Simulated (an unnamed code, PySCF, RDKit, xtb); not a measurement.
# AlNH3O−: a search for the lowest isomer, part 2 of 2

Only the formula AlNH3O− is given (charge -1). Aim: find the structure of lowest free energy at 298.15 K, then its properties.

xtb, the unnamed code and PySCF; isolated molecules. The steps go on from the part before.

### Step 11. c912 at MP2/def2-TZVPPD

The input, input.yaml:

```yaml
crystal:
  periodic: [false, false, false]
  atoms:
    - symbol: Al
      position_ang: [-0.286679, -0.541703, 0.538001]
    - symbol: N
      position_ang: [0.038219, 0.456243, -0.965430]
    - symbol: O
      position_ang: [0.807192, -1.026814, 1.685187]
    - symbol: H
      position_ang: [-1.891675, -0.838280, 0.483092]
    - symbol: H
      position_ang: [-0.674971, 0.722623, -1.632490]
    - symbol: H
      position_ang: [0.942174, 0.815402, -1.244661]
basis:
  gaussian:
    orbitals: def2-TZVPPD.json
total_charge: -1
correlation:
  method: mp2
  frozen_orbitals: {O: 1, Al: 5, H: 0, "N": 1}
```

The basis set def2-TZVPPD is read from a file made from the Basis Set Exchange's data (not shown).

The run is started by

```sh
$ dft run input.yaml --threads 1 --pin off --max-ram 2610MiB --events-out events.jsonl --progress --plain --runs-dir runs
```

The program printed:

```text
Warning: RAYON_NUM_THREADS=1 ignored (pool sized by the plan → 1); use --threads N
Functional definition: HF
  name "HF"
  exchange = exact_x
  correlation = 0
1020 factors; integrals over basis functions are off by at most 7.7e-4 eV
mean field evaluation 1: about -10149.7296 eV, gradient 3.4e1 eV
mean field evaluation 2: about -10149.7311 eV, gradient 3.4e1 eV
mean field evaluation 4: about -10152.5091 eV, gradient 3.9e0 eV
mean field evaluation 8: about -10152.5660 eV, gradient 1.4e-1 eV
mean field -10152.56620945 eV, -373.0999265408 hartree, gradient 4.9e-6 eV, S^2 0.000000; 0 other end points of the search recorded, 0 dependent functions left out
7 core orbitals not correlated: weight in the atoms' cores, before any rotation towards them, 1.000 or more for the frozen orbitals, at most 0.000 for the correlated occupied ones
reference -10152.56620945 eV, -373.0999265408 hartree; 9, 9 occupied and 160, 160 virtual orbitals, 1020 factors
second order -15.60341457 eV of doubles, -0.00000000 eV of singles
Total energy: -10168.16962402 eV, -373.6733414498 hartree
```

It took 2.1 s on 1 thread of Intel Xeon 6975P-C (Granite Rapids), shared host.

### Step 12. c197 at CCSD(T)/def2-SVPD

The input, input.yaml:

```yaml
crystal:
  periodic: [false, false, false]
  atoms:
    - {symbol: Al, position_ang: [0.582406, 0.203931, -0.520622]}
    - {symbol: N, position_ang: [-1.024085, -0.409147, -0.388505]}
    - {symbol: O, position_ang: [1.052961, 1.638758, 0.423112]}
    - {symbol: H, position_ang: [0.306456, 1.943461, 0.945943]}
    - {symbol: H, position_ang: [-1.384876, -1.219509, -0.885483]}
    - {symbol: H, position_ang: [1.918609, -0.207854, -1.351764]}
basis:
  gaussian:
    orbitals: def2-SVPD
total_charge: -1
correlation:
  method: ccsd_t
  frozen_orbitals: {O: 1, Al: 5, H: 0, "N": 1}
```

The run is started by

```sh
$ dft run input.yaml --threads 1 --pin off --max-ram 2610MiB --events-out events.jsonl --progress --plain --runs-dir runs
```

The program printed (excerpt; [...] marks lines left out):

```text
Warning: RAYON_NUM_THREADS=1 ignored (pool sized by the plan → 1); use --threads N
[... 2 set-up lines as earlier in the session ...]
[...]
864 factors; integrals over basis functions are off by at most 1.1e-3 eV
[...]
mean field -10145.73616114 eV, -372.8489268950 hartree, gradient 4.7e-6 eV, S^2 0.000000; 0 other end points of the search recorded, 0 dependent functions left out
7 core orbitals not correlated: weight in the atoms' cores, before any rotation towards them, 1.000 or more for the frozen orbitals, at most 0.000 for the correlated occupied ones
reference -10145.73616114 eV, -372.8489268950 hartree; 9, 9 occupied and 75, 75 virtual orbitals, 864 factors
second order -13.02410026 eV of doubles, -0.00000000 eV of singles
cycle   1  -12.91547935 eV  change    1.1e-1 eV  update   1.2e-1
[...]
cycle  12  -13.41626115 eV  change   -8.8e-6 eV  update   5.3e-6
perturbative correction -0.47848390 eV, -0.0175839591 hartree
Total energy: -10159.63090620 eV, -373.3595493576 hartree
```

Wall time 3.9 s (1 thread of Intel Xeon 6975P-C (Granite Rapids), shared host).

### Step 13. The ranking

Energies in kcal/mol from c912; G adds the thermal terms to the CCSD(T)/def2-SVPD + MP2/def2-TZVPPD - MP2/def2-SVPD energy. The columns left of the relaxed level are at the tight-binding geometries.

```csv
label,SMILES,spin,GFN2-xTB,HF/STO-3G,r2SCAN-D4/def2-SVPD,PBE0-D3(BJ)/def2-SVPD,HF/def2-SVPD,MP2/def2-SVPD,CCSD(T)/def2-SVPD + MP2/def2-TZVPPD - MP2/def2-SVPD,G,share at equilibrium,T1
c912,[NH2][AlH][O-],singlet,0.0,0.0,0.0,0.0,0.0,0.0,0.0,0.0,100.0 %,0.022
c197,[NH-][AlH][OH],singlet,18.3,24.7,16.1,9.6,9.0,11.0,8.8,7.8,< 0.1 %,0.020
c087,[NH-][AlH][OH],singlet,22.1,23.2,17.3,10.5,10.2,11.8,9.9,8.9,< 0.1 %,0.020
```

Lowest found: c912, `[NH2][AlH][O-]`, a singlet of point group Cs. Bond lengths: Al1–N2 1.834 Å, Al1–O3 1.658 Å, Al1–H4 1.633 Å, N2–H5 1.012 Å, N2–H6 1.012 Å. Angles: N2–Al1–O3 127.6°, Al1–N2–H5 124.0°, Al1–N2–H6 125.3°, N2–Al1–H4 104.2°, O3–Al1–H4 128.2°, H5–N2–H6 110.7°.

```xyz
6

Al   -0.2867   -0.5417    0.5380
N     0.0382    0.4562   -0.9654
O     0.8072   -1.0268    1.6852
H    -1.8917   -0.8383    0.4831
H    -0.6750    0.7226   -1.6325
H     0.9422    0.8154   -1.2447
```

### Step 14. Density, orbitals and dipole (PBE0/def2-TZVPD)

The input, input.yaml:

```yaml
basis:
  gaussian: {orbitals: def2-TZVPD}
crystal:
  periodic: [false, false, false]
  atoms:
    - symbol: Al
      position_ang: [-0.286679, -0.541703, 0.538001]
    - symbol: "N"
      position_ang: [0.038219, 0.456243, -0.965430]
    - symbol: O
      position_ang: [0.807192, -1.026814, 1.685187]
    - symbol: H
      position_ang: [-1.891675, -0.838280, 0.483092]
    - symbol: H
      position_ang: [-0.674971, 0.722623, -1.632490]
    - symbol: H
      position_ang: [0.942174, 0.815402, -1.244661]
total_charge: -1
hamiltonian: {xc: pbe0}
output: {forces: true, orbitals: {seedname: orbitals}}
```

The run is started by

```sh
$ dft run input.yaml --threads 1 --pin off --max-ram 2610MiB --events-out events.jsonl --progress --plain --runs-dir runs
```

The program printed (excerpt; [...] marks lines left out):

```text
Warning: RAYON_NUM_THREADS=1 ignored (pool sized by the plan → 1); use --threads N
[... 2 set-up lines as earlier in the session ...]
[...]
810 factors; their error is unknown
[...]
mean field -10179.83170620 eV, -374.1019150651 hartree, gradient 5.6e-5 eV, S^2 0.000000; 0 other end points of the search recorded, 0 dependent functions left out
[...]
reference -10179.83174301 eV, -374.1019164177 hartree; 16, 16 occupied and 131, 131 virtual orbitals, 810 factors
Total energy: -10179.83174301 eV, -374.1019164177 hartree
Atom 0 at    -0.286679    -0.541703     0.538001 Å, force     0.457827    -0.073717     0.271371 eV/Å
Atom 1 at     0.038219     0.456243    -0.965430 Å, force    -0.005346    -0.015908     0.023980 eV/Å
Atom 2 at     0.807192    -1.026814     1.685187 Å, force    -0.429472     0.192651    -0.453988 eV/Å
Atom 3 at    -1.891675    -0.838280     0.483092 Å, force     0.002737    -0.002856     0.005531 eV/Å
Atom 4 at    -0.674971     0.722623    -1.632490 Å, force     0.141856    -0.041455     0.114010 eV/Å
Atom 5 at     0.942174     0.815402    -1.244661 Å, force    -0.167601    -0.058715     0.039095 eV/Å
Dipole moment:    -0.262374     0.527668    -0.939248 e Å
```

It took 2 s on 1 thread of Intel Xeon 6975P-C (Granite Rapids), shared host.

### Step 15. Frequencies after a tight-binding relaxation (GFN2-xTB)

The input, start.xyz:

```xyz
6
c912
Al    -0.286679    -0.541703     0.538001
N      0.038219     0.456243    -0.965430
O      0.807192    -1.026814     1.685187
H     -1.891675    -0.838280     0.483092
H     -0.674971     0.722623    -1.632490
H      0.942174     0.815402    -1.244661
```

The run is started by

```sh
$ xtb start.xyz --gfn 2 --ohess tight --chrg -1
```

The program printed (excerpt; [...] marks lines left out):

```text
* xtb version 6.7.1
[...]
          :  # basis functions                  21          :
[...]
          :  # electrons                        18          :
[...]
          :  Hamiltonian                  GFN2-xTB          :
[...]
          :  net charge                         -1          :
          :  unpaired electrons                  0          :
[...]
   *** convergence criteria satisfied after 13 iterations ***
[...]
   *** GEOMETRY OPTIMIZATION CONVERGED AFTER 8 ITERATIONS ***
[...]
   *** convergence criteria satisfied after 3 iterations ***
[...]
         ::                     SUMMARY                     ::
         :::::::::::::::::::::::::::::::::::::::::::::::::::::
         :: total energy              -9.851048905549 Eh    ::
         :: gradient norm              0.000241749305 Eh/a0 ::
         :: HOMO-LUMO gap              4.917633928617 eV    ::
         ::.................................................::
         :: SCC energy                -9.927345545820 Eh    ::
         :: -> isotropic ES            0.229176674530 Eh    ::
         :: -> anisotropic ES          0.021080331383 Eh    ::
         :: -> anisotropic XC         -0.001049558813 Eh    ::
         :: -> dispersion             -0.002709797271 Eh    ::
         :: repulsion energy           0.076296640271 Eh    ::
         :: add. restraining           0.000000000000 Eh    ::
         :: total charge              -1.000000000000 e     ::
         :::::::::::::::::::::::::::::::::::::::::::::::::::::
[...]
         9        2.0000           -0.1477082              -4.0193 (HOMO)
        10                          0.0330115               0.8983 (LUMO)
[...]
     #   Z          covCN         q      C6AA      α(0)
     1  13 Al       2.387     0.191   105.051    21.448
     2   7 N        2.502    -0.451    31.878     8.385
     3   8 O        0.735    -0.661    27.738     7.058
     4   1 H        0.869    -0.262    16.987     6.454
     5   1 H        0.860     0.095     1.844     2.127
     6   1 H        0.860     0.088     1.914     2.167
[...]
          | TOTAL ENERGY               -9.851048905549 Eh   |
          | TOTAL ENTHALPY             -9.813316529596 Eh   |
          | TOTAL FREE ENERGY          -9.846031451073 Eh   |
          | GRADIENT NORM               0.000241713855 Eh/α |
[...]
```

### Step 16. Electronic excitations (TD-B3LYP/def2-SVPD)

An in-house driver calls PySCF's response routines at TD-B3LYP/def2-SVPD; it has no typed input.

The program printed:

```text
coarse grid: 5632 points
cycle   1  E = -373.7630591697  dE =  1.265e-01  |g| = 1.205e+00  |ddm| = 2.994e+00
cycle   2  E = -367.0093994938  dE =  6.754e+00  |g| = 3.392e+00  |ddm| = 9.772e+01
cycle   3  E = -373.9443240019  dE = -6.935e+00  |g| = 7.474e-01  |ddm| = 9.754e+01
cycle   4  E = -374.0555900305  dE = -1.113e-01  |g| = 4.851e-01  |ddm| = 1.020e+00
cycle   5  E = -374.1059519047  dE = -5.036e-02  |g| = 5.452e-02  |ddm| = 4.404e-01
cycle   6  E = -374.1066637590  dE = -7.119e-04  |g| = 3.390e-02  |ddm| = 1.265e-01
cycle   7  E = -374.1069176465  dE = -2.539e-04  |g| = 9.107e-03  |ddm| = 3.438e-02
cycle   8  E = -374.1069344398  dE = -1.679e-05  |g| = 3.128e-03  |ddm| = 1.184e-02
cycle   9  E = -374.1069366531  dE = -2.213e-06  |g| = 5.377e-04  |ddm| = 3.636e-03
final grid: 50208 points
cycle  10  E = -374.1628296265  dE = -5.436e-06  |g| = 5.804e-03  |ddm| = 2.965e-02
cycle  11  E = -374.1627952300  dE =  3.440e-05  |g| = 1.391e-02  |ddm| = 1.690e-02
cycle  12  E = -374.1628360125  dE = -4.078e-05  |g| = 2.003e-03  |ddm| = 1.328e-02
cycle  13  E = -374.1628368749  dE = -8.624e-07  |g| = 1.126e-04  |ddm| = 1.717e-03
cycle  14  E = -374.1628368784  dE = -3.430e-09  |g| = 3.284e-05  |ddm| = 2.571e-04
cycle  15  E = -374.1628368786  dE = -2.805e-10  |g| = 9.454e-06  |ddm| = 6.626e-05
converged SCF energy = -374.1628368786

Static polarisability (au): isotropic 57.943, principal 51.227 58.671 63.930

Singlet excitations
state   eV       nm        f      main configurations
  1   3.5832    346.0   0.03501   H->L 0.98
  2   3.7081    334.4   0.01870   H-1->L 0.99
  3   4.4584    278.1   0.00048   H->L+1 0.98
  4   4.6731    265.3   0.00709   H-2->L 0.95
  5   4.8256    256.9   0.01126   H->L+2 0.72, H-1->L+1 0.23
  6   5.0529    245.4   0.05447   H-1->L+2 0.95
  7   5.1419    241.1   0.07165   H-1->L+1 0.63, H->L+2 0.17
  8   5.1937    238.7   0.07000   H-3->L 0.95

Triplet excitations (Tamm-Dancoff, eV): 3.4445 3.6069 4.1986
```

The roots found:

```csv
excited state,energy (eV),strength
1,3.583,0.0350
2,3.708,0.0187
3,4.458,0.0005
4,4.673,0.0071
5,4.826,0.0113
6,5.053,0.0545
7,5.142,0.0717
8,5.194,0.0700
```

### Step 17. NMR shieldings (GIAO PBE0/pcSseg-1)

An in-house driver calls PySCF's response routines at GIAO PBE0/pcSseg-1; it has no typed input.

The program printed:

```text
coarse grid: 5632 points
cycle   1  E = -373.6651432838  dE =  1.107e-01  |g| = 1.196e+00  |ddm| = 2.186e+00
cycle   2  E = -369.0042049513  dE =  4.661e+00  |g| = 3.444e+00  |ddm| = 9.608e+00
cycle   3  E = -373.8599139754  dE = -4.856e+00  |g| = 6.584e-01  |ddm| = 9.428e+00
cycle   4  E = -373.9452905534  dE = -8.538e-02  |g| = 4.030e-01  |ddm| = 7.437e-01
cycle   5  E = -373.9772123421  dE = -3.192e-02  |g| = 3.902e-02  |ddm| = 2.447e-01
cycle   6  E = -373.9775976587  dE = -3.853e-04  |g| = 1.657e-02  |ddm| = 4.454e-02
cycle   7  E = -373.9776502039  dE = -5.255e-05  |g| = 5.733e-03  |ddm| = 1.166e-02
cycle   8  E = -373.9776569772  dE = -6.773e-06  |g| = 1.468e-03  |ddm| = 4.886e-03
final grid: 50208 points
cycle   9  E = -374.0019259542  dE =  2.257e-05  |g| = 1.463e-02  |ddm| = 1.488e-02
cycle  10  E = -374.0017112593  dE =  2.147e-04  |g| = 3.561e-02  |ddm| = 3.752e-02
cycle  11  E = -374.0019669055  dE = -2.556e-04  |g| = 2.373e-03  |ddm| = 2.856e-02
cycle  12  E = -374.0019680526  dE = -1.147e-06  |g| = 2.512e-04  |ddm| = 1.634e-03
cycle  13  E = -374.0019680690  dE = -1.638e-08  |g| = 4.584e-05  |ddm| = 2.855e-04
cycle  14  E = -374.0019680695  dE = -4.554e-10  |g| = 1.243e-05  |ddm| = 4.277e-05
converged SCF energy = -374.0019680695

GIAO shielding tensors (ppm)
atom      isotropic    diamagn.    paramagn.     s11        s22        s33       span
  0 Al     424.075     797.009    -372.934    299.483    389.364    583.378    283.895
  1 N      250.295     317.956     -67.661    210.873    245.679    294.334     83.461
  2 O       76.853     396.377    -319.525   -183.000    155.462    258.095    441.096
  3 H       27.145      29.908      -2.763     23.521     25.304     32.608      9.087
  4 H       32.760      32.839      -0.079     27.051     28.524     42.704     15.652
  5 H       32.686      32.860      -0.174     26.676     27.595     43.787     17.111
```

Isotropic shieldings (absolute, not shifts):

```csv
atoms,shielding (ppm)
Al1,424.1
N2,250.3
O3,76.9
H4,27.14
H5,32.76
H6,32.69
```

### Step 18. One electron fewer at the same geometry (PBE0/def2-TZVPD)

The input, input.yaml:

```yaml
crystal:
  periodic: [false, false, false]
  atoms:
    - {symbol: Al, position_ang: [-0.286679, -0.541703, 0.538001]}
    - {symbol: "N", position_ang: [0.038219, 0.456243, -0.965430]}
    - {symbol: O, position_ang: [0.807192, -1.026814, 1.685187]}
    - {symbol: H, position_ang: [-1.891675, -0.838280, 0.483092]}
    - {symbol: H, position_ang: [-0.674971, 0.722623, -1.632490]}
    - {symbol: H, position_ang: [0.942174, 0.815402, -1.244661]}
basis:
  gaussian:
    orbitals: def2-TZVPD
magnetization:
  spin_polarized: true
  initial_magnetization: 1
hamiltonian:
  xc: pbe0
```

The run is started by

```sh
$ dft run input.yaml --threads 1 --pin off --max-ram 2610MiB --events-out events.jsonl --progress --plain --runs-dir runs
```

The program printed:

```text
Warning: RAYON_NUM_THREADS=1 ignored (pool sized by the plan → 1); use --threads N
[... 2 set-up lines as earlier in the session ...]
  parameter a = 0.25
  parameter kappa = 0.804
  parameter beta = 0.06672455060314922
  exchange = (1 - a)*pbe_x(kappa = kappa, mu = beta*pi^2/3) + a*exact_x
  correlation = pbe_c(beta = beta)
810 factors; their error is unknown
mean field evaluation 1: about -10158.0504 eV, gradient 6.5e1 eV
mean field evaluation 2: about -9960.9569 eV, gradient 1.5e2 eV
mean field evaluation 4: about -10172.9273 eV, gradient 1.8e1 eV
mean field evaluation 8: about -10176.9997 eV, gradient 6.9e-1 eV
mean field evaluation 16: about -10177.0341 eV, gradient 7.5e-3 eV
mean field evaluation 32: about -10177.0341 eV, gradient 8.2e-6 eV
mean field -10177.03413760 eV, -373.9991063154 hartree, gradient 8.2e-6 eV, S^2 0.753967; 4 other end points of the search recorded, 0 dependent functions left out
reference -10177.03417705 eV, -373.9991077649 hartree; 16, 15 occupied and 131, 132 virtual orbitals, 810 factors
Total energy: -10177.03417705 eV, -373.9991077649 hartree
```

Run time: 9 s. Hardware: 1 thread of Intel Xeon 6975P-C (Granite Rapids), shared host.

Difference from the parent: 2.80 eV.

### Step 19. The triplet at the same geometry (PBE0/def2-TZVPD)

The input, input.yaml:

```yaml
crystal:
  periodic: [false, false, false]
  atoms:
    - {symbol: Al, position_ang: [-0.286679, -0.541703, 0.538001]}
    - {symbol: N, position_ang: [0.038219, 0.456243, -0.965430]}
    - {symbol: O, position_ang: [0.807192, -1.026814, 1.685187]}
    - {symbol: H, position_ang: [-1.891675, -0.838280, 0.483092]}
    - {symbol: H, position_ang: [-0.674971, 0.722623, -1.632490]}
    - {symbol: H, position_ang: [0.942174, 0.815402, -1.244661]}
basis:
  gaussian: {orbitals: def2-TZVPD}
total_charge: -1
hamiltonian: {xc: {name: PBE0}}
magnetization: {spin_polarized: true, initial_magnetization: 2}
```

The run is started by

```sh
$ dft run input.yaml --threads 1 --pin off --max-ram 2610MiB --events-out events.jsonl --progress --plain --runs-dir runs
```

The program printed (excerpt; [...] marks lines left out):

```text
Warning: RAYON_NUM_THREADS=1 ignored (pool sized by the plan → 1); use --threads N
[... 7 set-up lines as earlier in the session ...]
810 factors; their error is unknown
mean field evaluation 1: about -10173.4429 eV, gradient 2.5e1 eV
mean field evaluation 2: about -10152.7367 eV, gradient 6.3e1 eV
mean field evaluation 4: about -10176.1095 eV, gradient 6.3e0 eV
mean field evaluation 8: about -10176.3747 eV, gradient 2.0e-1 eV
mean field evaluation 16: about -10176.3959 eV, gradient 3.6e-3 eV
mean field evaluation 32: about -10176.3959 eV, gradient 4.9e-5 eV
mean field -10176.39593811 eV, -373.9756529167 hartree, gradient 8.1e-6 eV, S^2 2.004339; 7 other end points of the search recorded, 0 dependent functions left out
reference -10176.39597125 eV, -373.9756541344 hartree; 17, 15 occupied and 130, 132 virtual orbitals, 810 factors
Total energy: -10176.39597125 eV, -373.9756541344 hartree
```

Run time: 13 s. Hardware: 1 thread of Intel Xeon 6975P-C (Granite Rapids), shared host.

It lies 3.44 eV above the singlet.

### Step 20. Stability of the closed-shell solution (PBE0/def2-SVP)

start.xyz, as its differences from that of step 15:

```diff
@@ -1,3 +1,3 @@
 6
-c912
+
 Al    -0.286679    -0.541703     0.538001
```

The input, input.py:

```python
from pyscf import gto, dft

molecule = gto.Mole()
molecule.atom = 'start.xyz'
molecule.basis = 'def2-svp'
molecule.verbose = 3
molecule.max_memory = 1860
molecule.charge = -1
molecule.build()

calc0 = dft.RKS(molecule, xc='pbe0')
calc0 = calc0.density_fit(auxbasis='def2-universal-jkfit')
calc0.max_cycle = 100
calc0.grids.level = 3
calc0.kernel()
if not calc0.converged:
    calc0 = calc0.newton().run(calc0.mo_coeff, calc0.mo_occ)

energy = calc0.e_tot
print('Final energy', energy)
mo_i, mo_e, stable_i, stable_e = calc0.stability(internal=True, external=True, return_status=True)
print('stable: internal', stable_i, 'external', stable_e)
```

The run is started by

```sh
$ OMP_NUM_THREADS=1 python input.py
```

The program printed:

```text
converged SCF energy = -373.830214078083
Final energy -373.83021407808286
<class 'pyscf.df.df_jk.DFRKS'> wavefunction is stable in the internal stability analysis
<class 'pyscf.df.df_jk.DFRKS'> wavefunction is stable in the real -> complex stability analysis
<class 'pyscf.df.df_jk.DFRKS'> wavefunction is stable in the RHF/RKS -> UHF/UKS stability analysis
stable: internal True external True
```

### Step 21. Results

What follows sums up all 2 parts.

| quantity | value |
| --- | --- |
| lowest structure found | [NH2][AlH][O-], singlet, Cs |
| next finalist | [NH-][AlH][OH], singlet, 7.8 kcal/mol higher in G |
| share at equilibrium, among the finalists | 100.0 % |
| funnel | 25 starts, 10 minima at GFN2-xTB, 6 screening runs, 1 rescued, 3 relaxed, 3 ranked |
| harmonic wavenumbers, lowest and highest (PBE0-D3(BJ)/def2-SVPD) | 233 and 3707 cm⁻¹ |
| rotational constants, same geometry | 1.178, 0.2031, 0.1732 cm⁻¹ |
| HOMO energy (PBE0/def2-TZVPD) | -0.86 eV |
| LUMO energy (PBE0/def2-TZVPD) | 3.65 eV |
| HOMO–LUMO gap (to an unbound level, set by the basis) (PBE0/def2-TZVPD) | 4.51 eV |
| lowest excitation (TD-B3LYP/def2-SVPD) | 3.58 eV (f = 0.035) |
| strongest of the states computed, same level | 5.14 eV (f = 0.072) |
| lowest triplet excitation, same level, Tamm-Dancoff | 3.44 eV |
| vertical detachment energy | 2.80 eV |
| vertical triplet less singlet | +3.44 eV |

**Reading.** `[NH2][AlH][O-]` comes out lowest. Among the finalists first place is clear (7.8 kcal/mol); structures outside the list aren't covered. GFN2-xTB, r2SCAN-D4/def2-SVPD, PBE0-D3(BJ)/def2-SVPD, HF/def2-SVPD and MP2/def2-SVPD already put its bonding pattern lowest among the structures in one piece; HF/STO-3G favours the singlet [NH]1[O][AlH2-]1 (c801, not a finalist). A large T1 diagnostic among the finalists warns that one reference determinant may not suffice. It concerns: the winner. In an anion, excitations above the detachment energy lie in the continuum and hang on the basis, so they needn't be bound states. Lowest found is not proven lowest: the search is finite, and each finalist counts with one conformer. Patterns outside the rules of the enumeration were met only by chance.
